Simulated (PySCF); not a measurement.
## What different calculations give for the cation CH⁺ (SMILES [CH+], charge +1, closed-shell singlet)

| quantity | value | level | conditions |
|---|---|---|---|
| highest occupied level | -21.40 eV | CAM-B3LYP/def2-TZVPD, PySCF | [1] |
| highest occupied level | -18.27 eV | PBE/def2-TZVPD, PySCF | [2] |
| highest occupied level | -18.27 eV | PBE/def2-TZVPD, PySCF | [1] |
| highest occupied level | -18.59 eV | r2SCAN/def2-TZVPD, PySCF | [1] |
| highest occupied level | -18.58 eV | r2SCAN/def2-TZVPD, PySCF | [2] |
| mean static polarisability | 7.82 bohr³ | CAM-B3LYP/def2-TZVPD, PySCF | [1] |
| mean static polarisability | 7.89 bohr³ | PBE/def2-TZVPD, PySCF | [2] |
| mean static polarisability | 7.87 bohr³ | PBE/def2-TZVPD, PySCF | [1] |
| mean static polarisability | 7.90 bohr³ | r2SCAN/def2-TZVPD, PySCF | [2] |
| mean static polarisability | 7.88 bohr³ | r2SCAN/def2-TZVPD, PySCF | [1] |
| orbital gap | 8.28 eV | CAM-B3LYP/def2-TZVPD, PySCF | [1] |
| orbital gap | 2.15 eV | PBE/def2-TZVPD, PySCF | [1] |
| orbital gap | 2.15 eV | PBE/def2-TZVPD, PySCF | [2] |
| orbital gap | 2.96 eV | r2SCAN/def2-TZVPD, PySCF | [1] |
| orbital gap | 2.95 eV | r2SCAN/def2-TZVPD, PySCF | [2] |

[1] gas phase, geometry B3LYP-D3(BJ)/def2-TZVPD. [2] gas phase, geometry PBE0-D3(BJ)/def2-TZVPD.

Each value carries the errors of the level beside it; levels differ from row to row.
